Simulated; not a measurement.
Wurtzite AgI was calculated with r²SCAN (PAW).

Run with plane-wave cutoff 600 eV, 12×12×6 k mesh (along the axes of the cell as run), finite displacements, no spin polarisation, scalar-relativistic PAW data made under PBE.

Computed at the level's own relaxed cell.

```xyz
4
Lattice="4.6496 0.0000 0.0000 -2.3248 4.0267 0.0000 0.0000 0.0000 7.5998" Properties=species:S:1:pos:R:3 pbc="T T T"
Ag     0.0000     2.6845     0.0003
Ag     2.3248     1.3422     3.8002
I      0.0000     2.6845     2.8496
I      2.3248     1.3422     6.6494
```

Harmonic phonon frequencies (cm⁻¹; i marks an imaginary mode; at Γ without the LO shift):

| q point | frequencies |
|---|---|
| Γ | 0 0 0 18 18 73 96 97 97 103 103 116 |
| M | 17 22 27 30 70 84 102 105 105 112 112 118 |
| A | 15 15 15 15 53 53 100 100 100 100 115 115 |

No imaginary mode appears at these points.
